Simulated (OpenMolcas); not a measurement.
# A workflow on SiNH3 (SMILES [N][SiH3]), part 2 of 2

OpenMolcas 26.06.

### 5 The energy at SC-NEVPT2(2,2)/STO-3G (run 4)

step4.input reads:

```
* H3NSi NEVPT2
>>> EXPORT MOLCAS_PRINT=2
&GATEWAY
BasLib=$CurrDir
Coord
5
bohr
N     -2.90380985     0.63179214     0.90614257
Si     0.01935080    -0.00442196    -0.00721875
H      0.12273771    -0.59186222    -2.73139124
H      1.04898697    -2.19771369     1.37422774
H      1.71273438     2.16220573     0.45823969
Basis=STO-3G
Group=NoSym
&SEWARD
&RASSCF
FileOrb=$CurrDir/step2.RasOrb
Spin=3
Nactel=2 0 0
Inactive=11
Ras2=2
OrbListing=Nothing
&CASPT2
SC-NEVPT2
Frozen=6
```

The basis set STO-3G is read from a file made from the Basis Set Exchange's data (not shown).

Run with:

```bash
$ export MOLCAS_MEM=1860
$ pymolcas step4.input > step4.log
```

Standard output:

```text
--- Start Module: gateway ---

                                              &GATEWAY

                       available to each process: 1.9 GB of memory, 1 thread

 Basis Set     1 Label: N.STO-3G
 Basis set is read from library:.
 basistype.tbl is not found

 Basis Set     2 Label: SI.STO-3G
 Basis set is read from library:.
 basistype.tbl is not found

 Basis Set     3 Label: H.STO-3G
 Basis set is read from library:.
 basistype.tbl is not found

++    Symmetry information:
      ---------------------

                    Character Table for C1

                             E
                    a        1  x, y, xy, Rz, z, xz, Ry, yz, Rx, I
--

++    Basis set information:
      ----------------------

      Basis set label: N.STO-3G.........

      Electronic valence basis set:
      ------------------
      Associated Effective Charge   7.000000 au
      Associated Actual Charge      7.000000 au
      Nuclear Model: Point charge

      Shell  nPrim  nBasis  Cartesian Spherical Contaminant
         s       6       2        X
         p       3       1        X

      Basis set label: SI.STO-3G.........

      Electronic valence basis set:
      ------------------
      Associated Effective Charge  14.000000 au
      Associated Actual Charge     14.000000 au
      Nuclear Model: Point charge

      Shell  nPrim  nBasis  Cartesian Spherical Contaminant
         s       9       3        X
         p       6       2        X

      Basis set label: H.STO-3G.........

      Electronic valence basis set:
      ------------------
      Associated Effective Charge   1.000000 au
      Associated Actual Charge      1.000000 au
      Nuclear Model: Point charge

      Shell  nPrim  nBasis  Cartesian Spherical Contaminant
         s       3       1        X
--

++    Molecular structure info:
      -------------------------

                    ************************************************
                    **** Cartesian Coordinates / bohr, angstrom ****
                    ************************************************

     Center  Label                x              y              z                     x              y              z
        1      N1              -2.903810       0.631792       0.906143             -1.536630       0.334330       0.479510
        2      SI2              0.019351      -0.004422      -0.007219              0.010240      -0.002340      -0.003820
        3      H3               0.122738      -0.591862      -2.731391              0.064950      -0.313200      -1.445390
        4      H4               1.048987      -2.197714       1.374228              0.555100      -1.162980       0.727210
        5      H5               1.712734       2.162206       0.458240              0.906340       1.144190       0.242490

                    ***************************************
                    *    InterNuclear Distances / bohr    *
                    ***************************************

               1 N1            2 SI2           3 H3            4 H4            5 H5
    1 N1       0.000000
    2 SI2      3.127917        0.000000
    3 H3       4.887635        2.788708        0.000000
    4 H4       4.883627        2.789099        4.504753        0.000000
    5 H5       4.884185        2.788992        4.504079        4.504275        0.000000

                    *******************************************
                    *    InterNuclear Distances / angstrom    *
                    *******************************************

               1 N1            2 SI2           3 H3            4 H4            5 H5
    1 N1       0.000000
    2 SI2      1.655222        0.000000
    3 H3       2.586425        1.475721        0.000000
    4 H4       2.584304        1.475928        2.383813        0.000000
    5 H5       2.584599        1.475871        2.383456        2.383560        0.000000

                    **************************************
                    *    Valence Bond Angles / degree    *
                    **************************************
                          Atom centers                 Phi
                      3 H3       2 SI2      4 H4       107.73
                      3 H3       2 SI2      5 H5       107.71
                      4 H4       2 SI2      5 H5       107.70
--

            Nuclear Potential Energy             51.35504090 au

--- Stop Module: gateway /rc=_RC_ALL_IS_WELL_ ---

--- Start Module: seward ---

                                              &SEWARD

                       available to each process: 1.9 GB of memory, 1 thread

               SEWARD will generate:
                  Multipole Moment integrals up to order  2
                  Kinetic Energy integrals
                  Nuclear Attraction integrals (point charge)
                  One-Electron Hamiltonian integrals
                  Velocity integrals
                  Orbital angular momentum around ( -0.8269   0.1798   0.2573 )
                  Velocity quadrupole around ( -0.8269   0.1798   0.2573 )
                  Two-Electron Repulsion integrals

                   Integrals are discarded if absolute value <: 1.00E-14
                   Integral cutoff threshold is set to       <: 1.00E-16

            Nuclear Potential Energy             51.35504090 au

      Basis set specifications :
      Symmetry species         a
      Basis functions           17

--- Stop Module: seward /rc=_RC_ALL_IS_WELL_ ---

--- Start Module: rasscf ---

                                              &RASSCF

                       available to each process: 1.9 GB of memory, 1 thread

      Header of the ONEINT file:
      --------------------------

      OrdInt status: non-squared

      Cartesian coordinates in angstrom:
      -----------------------------------------------------
      No.  Label        X            Y            Z
      -----------------------------------------------------
       1   N1        -1.53663000   0.33433000   0.47951000
       2   SI2        0.01024000  -0.00234000  -0.00382000
       3   H3         0.06495000  -0.31320000  -1.44539000
       4   H4         0.55510000  -1.16298000   0.72721000
       5   H5         0.90634000   1.14419000   0.24249000
      -----------------------------------------------------
      Nuclear repulsion energy =   51.35504090

++    Wave function specifications:
      -----------------------------

      Number of closed shell electrons          22
      Number of electrons in active shells       2
      Max number of holes in RAS1 space          0
      Max nr of electrons in RAS3 space          0
      Number of inactive orbitals               11
      Number of active orbitals                  2
      Number of secondary orbitals               4
      Spin quantum number                      1.0
      State symmetry                             1
--

++    Orbital specifications:
      -----------------------

      Symmetry species                           1
                                                 a
      Frozen orbitals                            0
      Inactive orbitals                         11
      Active orbitals                            2
      RAS1 orbitals                              0
      RAS2 orbitals                              2
      RAS3 orbitals                              0
      Secondary orbitals                         4
      Deleted orbitals                           0
      Number of basis functions                 17
--

++    CI expansion specifications:
      ----------------------------

      Number of CSFs                             1
      Number of determinants                     1
      Number of root(s) required                 1
      Root chosen for geometry opt.              1
      CI root used                               1

      highest root included in the CI            1
      max. size of the explicit Hamiltonian      1
--

++    Optimization specifications:
      ----------------------------

      RASSCF algorithm: Conventional
      Maximum number of macro iterations       200
      Maximum number of SX iterations          100
      Threshold for RASSCF energy            1.000E-08
      Threshold for max MO rotation          1.000E-01
      Threshold for max BLB element          1.000E-04
      Level shift parameter                  5.000E-01
      Make Quasi-Newton update
--

      The MO-coefficients are taken from the file:
      step2.RasOrb
      Title: RASSCF average (pseudo-natural) orbitals

      Total molecular charge    0.00

      ************************************************************************************************************************
      *                                            Wave function control section                                             *
      ************************************************************************************************************************

                                         RASSCF iterations: Energy and convergence statistics
                                         ----------------------------------------------------

          iter iter root      energy       change     param      element    value   shift minimum  type update hh:mm:ss
 Nr of preliminary CI iterations:   1
        1   1    2    1  -341.02955566    0.00E+00   2.79E-07    7  17 1  9.72E-07   0.19   0.00    SX    NO    0:00:00
        2   1    2    1  -341.02955566   -1.36E-12   7.76E-08    7  17 1  2.70E-07   0.19   0.00    SX    NO    0:00:00
        3   1    1    1  -341.02955566   -6.82E-13   0.00E+00    7  17 1  7.45E-08   0.19   0.00    SX    NO    0:00:00
        4   1    1    1  -341.02955566    2.27E-13   0.00E+00    7  17 1  7.45E-08   0.19   0.00    SX    NO    0:00:00
      Convergence after  4 iterations
        5   1    1    1  -341.02955566   -3.98E-13   0.00E+00    7  17 1  7.45E-08   0.19   0.00    SX    NO    0:00:00

      ************************************************************************************************************************
                                                      Wave function printout:
                       occupation of active orbitals, and spin coupling of open shells (u,d: Spin up or down)
      ************************************************************************************************************************

      Note: transformation to natural orbitals
      has been made, which may change the order of the CSFs.

      printout of CI-coefficients larger than  0.05 for root  1
      energy=    -341.029556
      conf/sym  11     Coeff  Weight
             1  uu   1.00000 1.00000

      Natural orbitals and occupation numbers for root  1
      sym 1:   1.000000   1.000000

      ************************************************************************************************************************
      *                                                    Final results                                                     *
      ************************************************************************************************************************

++    Final optimization conditions:
      ------------------------------

      Average CI energy                            -341.02955566
      RASSCF energy for state  1                   -341.02955566
      Super-CI energy                                 0.00000000
      RASSCF energy change                           -0.00000000
      Max change in MO coefficients               0.000E+00
      Max non-diagonal density matrix element     0.000E+00
      Maximum BLB matrix element                  7.453E-08
      (orbital pair   7,  17 in symmetry   1)
      Norm of electronic gradient            1.289E-07
--

      Final state energy(ies):
      ------------------------

::    RASSCF root number  1 Total energy:   -341.02955566
      Von Neumann Entropy (Root   1) =  1.00000

      Mulliken population analysis for root number:  1
      -----------------------------------------------

++    Molecular charges:
      ------------------

      Mulliken charges per centre
      ---------------------------

                N1      SI2     H3      H4      H5
      Total    7.3064 13.2459  1.1492  1.1493  1.1493

      N-E     -0.3064  0.7541 -0.1492 -0.1493 -0.1493

      Total electronic charge=   24.000000

      Total            charge=   -0.000000
--

      Expectation values of various properties for root number:  1
      -----------------------------------------------------------

++    Molecular properties:
      ---------------------

      Charge (e):
                      =   -0.0000
      Dipole Moment (debye):
      Origin of the operator (angstrom)=   -0.4376    0.0951    0.1362
                   X=  1.1676E+00               Y= -2.5488E-01               Z= -3.6925E-01           Total=  1.2508E+00
      Quadrupole Moment (debye*angstrom):
      Origin of the operator (angstrom)=   -0.4376    0.0951    0.1362
                  XX= -2.1302E+01              XY=  6.7255E-01              XZ=  9.6669E-01              YY= -1.8357E+01
                  YZ= -2.0984E-01              ZZ= -1.8512E+01
      In traceless form (debye*angstrom)
                  XX= -2.8672E+00              XY=  1.0088E+00              XZ=  1.4500E+00              YY=  1.5498E+00
                  YZ= -3.1477E-01              ZZ=  1.3174E+00
--

      Mulliken spin population analysis for root number:  1
      ---------------------------------------------------

++    Molecular charges:
      ------------------

      Mulliken spin population per centre
      ---------------------------

                N1      SI2     H3      H4      H5
      Total    1.9381  0.0075  0.0181  0.0181  0.0181

      Total electronic spin=    2.000000
--

      Average orbitals are written to the RASORB file
      Natural orbitals for root   1 are written to the RASORB.1 file
      Spin density orbitals for root   1 are written to the SPDORB.1 file

--- Stop Module: rasscf /rc=_RC_ALL_IS_WELL_ ---

--- Start Module: caspt2 ---

                                              &CASPT2

                       available to each process: 1.9 GB of memory, 1 thread

 ###############################################################################
 ###    WARNING: User changed nr of frozen orbitals.                         ###
 ###############################################################################

++    Wave function specifications:
      -----------------------------

      Number of closed shell electrons          10
      Number of electrons in active shells       2
      Max number of holes in RAS1 space          0
      Max number of electrons in RAS3 space      0
      Number of inactive orbitals                5
      Number of active orbitals                  2
      Number of secondary orbitals               4
      Spin quantum number                      1.0
      State symmetry                             1
      Number of CSFs                             1
      Number of CASSCF root(s) available         1
      NEVPT2 state passed to geometry opt.       1
      A file JOBMIX will be created
      This is a high spin open shell RHF reference function
--

++    Orbital specifications:
      -----------------------

      Symmetry species                           1
                                                 a
      Frozen orbitals                            6
      Inactive orbitals                          5
      Active orbitals                            2
      Secondary orbitals                         4
      Deleted orbitals                           0
      Number of basis functions                 17
--

++    NEVPT2 specifications:
      ----------------------

      Type of calculation                        SS-NEVPT2
      Internal contraction for energies          partially and strongly contracted
                                                 (PC-NEVPT2 and SC-NEVPT2)
      Denominator threshold for SC-NEVPT2        1.00E-09
      Fock operator                              state-specific
      0th-order Hamiltonian                      DYALL
      IPEA shift                                 0.00
      Real shift                                 0.00
      Imaginary shift                            0.00
      The input orbitals will be transformed to quasi-canonical
--

--------------------------------------------------------------------------------
 Estimated memory requirements:
  POLY3 :                   250042
  RHS:                      250598
  SIGMA :                   250640
  PRPCTL:                        0
 Available workspace:    232491985

++ NEVPT2 computation for group   1

********************************************************************************
 Multi-State initialization phase begins for group   1
--------------------------------------------------------------------------------
********************************************************************************
 Compute H0 matrices for state    1
--------------------------------------------------------------------------------
--------------------------------------------------------------------------------
 H0 matrices have been computed.

********************************************************************************
  NEVPT2 EQUATION SOLUTION
--------------------------------------------------------------------------------
 ###############################################################################
 ###    Location: AixRd                                                      ###
 ###    File: LUCIEX                                                         ###
 ###    Premature abort while reading buffer from disk                       ###
 ###    End of file reached                                                  ###
 ###############################################################################

--- Stop Module: caspt2 /rc=-6 ---

.########################.
.# Non-zero return code #.
.########################.

    Timing: Wall=1.51 User=1.16 System=0.33
```

It took 1.8 s on 1 thread of Arm Neoverse V1, shared host; peak memory 0.37 GiB.

The program stopped with an error.

### 6 A single-point energy at MRCI(2,2)/STO-3G (run 5)

step5.input reads:

```
* H3NSi MRCI
>>> EXPORT MOLCAS_PRINT=2

&GATEWAY
 BasLib = $CurrDir
 Coord
 5
 bohr
 N     -2.90380985     0.63179214     0.90614257
 Si     0.01935080    -0.00442196    -0.00721875
 H      0.12273771    -0.59186222    -2.73139124
 H      1.04898697    -2.19771369     1.37422774
 H      1.71273438     2.16220573     0.45823969
 Basis = STO-3G
 Group = NoSym

&SEWARD

&RASSCF
 FileOrb = $CurrDir/step2.RasOrb
 Spin = 3
 Nactel = 2 0 0
 Inactive = 11
 Ras2 = 2
 OrbListing = Nothing

&MOTRA
 LumOrb
 Frozen = 6

&GUGA
 Electrons = 12
 Spin = 3
 Inactive = 5
 Active = 2
 CIAll = 1

&MRCI
 SDCI
```

The basis set STO-3G is read from a file made from the Basis Set Exchange's data (not shown).

Run with:

```bash
$ export MOLCAS_MEM=1860
$ pymolcas step5.input > step5.log
```

Standard output, cut to the lines that bear on the results:

```text
--- Start Module: gateway ---
[...]
--- Stop Module: gateway /rc=_RC_ALL_IS_WELL_ ---
[...]
      Basis functions           17
[...]
      Number of active orbitals                  2
[...]
      Spin quantum number                      1.0
[...]
      Active orbitals                            2
[...]
      Number of CSFs                             1
[...]
      Number of root(s) required                 1
[...]
      Convergence after  4 iterations
[...]
      printout of CI-coefficients larger than  0.05 for root  1
      energy=    -341.029556
      conf/sym  11     Coeff  Weight
             1  uu   1.00000 1.00000
      Natural orbitals and occupation numbers for root  1
      sym 1:   1.000000   1.000000
      ************************************************************************************************************************
      *                                                    Final results                                                     *
[...]
::    RASSCF root number  1 Total energy:   -341.02955566
[...]
      Dipole Moment (debye):
      Origin of the operator (angstrom)=   -0.4376    0.0951    0.1362
                   X=  1.1676E+00               Y= -2.5488E-01               Z= -3.6925E-01           Total=  1.2508E+00
      Quadrupole Moment (debye*angstrom):
[...]
      *** WARNING: Default frozen orbitals is overwritten by user input.
      *** Default values:   3
[...]
--- Start Module: guga ---
[...]
--- Stop Module: guga /rc=_RC_ALL_IS_WELL_ ---
--- Start Module: mrci ---
[...]
       (But an ACPF correction will be computed)
       USE THE DEFAULT ACPF G-VALUE GFAC=  0.16666666666666666
[...]
                      CI ENERGY:  -341.10443873
[...]
                ACPF CORRECTION:    -0.00356714
[...]
      Total electronic charge=   24.000000
      Total            charge=   -0.000000
[...]
     ACPF CORRECTION:     -0.00356714
[...]
  CI State   1     Total energy:   -341.10443873     QDav:     -0.00432174     QACPF:     -0.00356714
[...]
--- Stop Module: mrci /rc=_RC_ALL_IS_WELL_ ---
[...]
```

Run time: 2 s. Hardware: 1 thread of Arm Neoverse V1, shared host; peak memory 0.37 GiB.

### 7 What came out

This closing draws on all 2 parts.

| quantity | value |
| --- | --- |
| run 1, UHF/STO-3G: total energy | -341.03353 Eh |
| run 1, UHF/STO-3G: dipole moment | 1.27 D |
| run 1, UHF/STO-3G: HOMO energy (highest over α and β) | -8.86 eV |
| run 1, UHF/STO-3G: LUMO energy (lowest over α and β) | 8.25 eV |
| run 1, UHF/STO-3G: ⟨S²⟩ | 2.014 |
| run 2, CASSCF(2,2)/STO-3G: total energy | -341.02956 Eh |
| run 2, CASSCF(2,2)/STO-3G: dipole moment (CASSCF density) | 1.25 D |
| run 3, CASPT2(2,2)/STO-3G: total energy | -341.08207 Eh |
| run 3, CASPT2(2,2)/STO-3G: dipole moment (CASSCF density) | 1.25 D |
| run 5, MRCI(2,2)/STO-3G: total energy | -341.10444 Eh |
| run 5, MRCI(2,2)/STO-3G: dipole moment (CASSCF density) | 1.25 D |
| run 4, SC-NEVPT2(2,2)/STO-3G | no result (crashed) |

In words: Mulliken charges (run 1, UHF/STO-3G) run from -0.30 on N1 to +0.75 on Si2; they depend strongly on the basis. Mulliken charges (run 2, CASSCF(2,2)/STO-3G) run from -0.31 on N1 to +0.75 on Si2; they depend strongly on the basis. Mulliken charges (run 3, CASPT2(2,2)/STO-3G) of the CASSCF density run from -0.31 on N1 to +0.75 on Si2; they depend strongly on the basis. Mulliken charges (run 5, MRCI(2,2)/STO-3G) of the CASSCF density run from -0.31 on N1 to +0.75 on Si2; they depend strongly on the basis. 1 of the 5 runs did not end normally.
